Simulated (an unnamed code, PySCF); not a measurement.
System: trifluoro(trifluoromethyl)silane, CF6Si, charge 0, multiplicity 1. SMILES: FC(F)([Si](F)(F)F)F
Coordinates optimised at B3LYP-D3(BJ)/def2-TZVP (unnamed code):
```xyz
8

F      1.4643    -1.3601    -0.1426
C      1.0665    -0.0767    -0.0192
F      1.5899     0.6125    -1.0543
F      1.6144     0.4117     1.1130
Si    -0.8418     0.0606     0.0151
F     -1.2483     1.5706     0.1596
F     -1.4254    -0.5204    -1.3221
F     -1.3965    -0.7573     1.2357
```
Charge 0, spin multiplicity 1.


Property: enthalpy of formation at 298 K (from the atomisation energy, B3LYP-D3(BJ)/def2-TZVP harmonic zero-point and thermal terms from PySCF, and the atoms' enthalpies of formation in the G2/97 table, which holds older values for B and Si; no spin-orbit terms, and no core term in the frozen-core levels), in kcal/mol. Correlated levels leave the core frozen unless marked. Open shells are spin-unrestricted. Spin-orbit coupling is left out. No relativistic terms. The coupled-cluster limit lacks core correlation, which all-electron functionals hold. CBS(X,Y): correlation extrapolated as X^-3; Hartree-Fock from the larger set.

```
level      program  enthalpy of formation at 298 K (kcal/mol)
---------  -------  -----------------------------------------
HF/STO-3G  unnamed                                      -58.3
```

Task: Predict the CCSD(T)/CBS(cc-pV(T+d)Z,cc-pV(Q+d)Z) result (unnamed code).

Result: -445.1 kcal/mol
